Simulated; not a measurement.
In r²SCAN (plane waves, PAW), SiO2 in the orthorhombic phase (Pbcn; Si on 4c, O on 8d) relaxes to a = 4.072 Å, b = 5.030 Å, c = 4.483 Å. Si has 6 nearest neighbours from 1.76 Å (octahedral); O has 3 nearest neighbours from 1.76 Å (trigonal planar). Against the elements it lies at -270 kJ/mol-atom, with no fitted shifts.

The Kohn–Sham gap is 6.75 eV (direct). The valence maximum lies at Γ and the conduction minimum at Γ. HSE06 on the same cell gives 7.86 eV. Electrons at the band edge weigh 0.39, 0.42, 0.42 mₑ (principal values). The hole mass is 0.40, 3.9, 4.9 mₑ (principal values).

The bulk modulus is 327 GPa. The elastic constants imply a Debye temperature near 1230 K. Born charges are Si +3.95, O -1.98 e. Without the LO–TO term the highest mode at Γ lies at 933 cm⁻¹. Bader charges are Si +3.35, O -1.67 e.

Measured, for comparison: V (Å³/atom) 7.57 [room temperature; 300 K; as given in Stixrude, Lithgow-Bertelloni (2024), HeFESTo parameters 010123, as shipped in burnman 2.1.0] against 7.65. The calculation is for a static lattice.

The workflow started from a Materials Project entry (that database holds measured and hypothetical structures alike); the Crystallography Open Database copy checked does not list it. It is not the phase usual at ambient conditions (space group No. 92, 152, 154). The cell was relaxed with r²SCAN under the symmetry of its start; its stability against distortions is not shown here. The references are the lowest solids computed at this level, not always the standard phases (solids in place of the gases).

Potentials: the later of the program's two PAW sets.
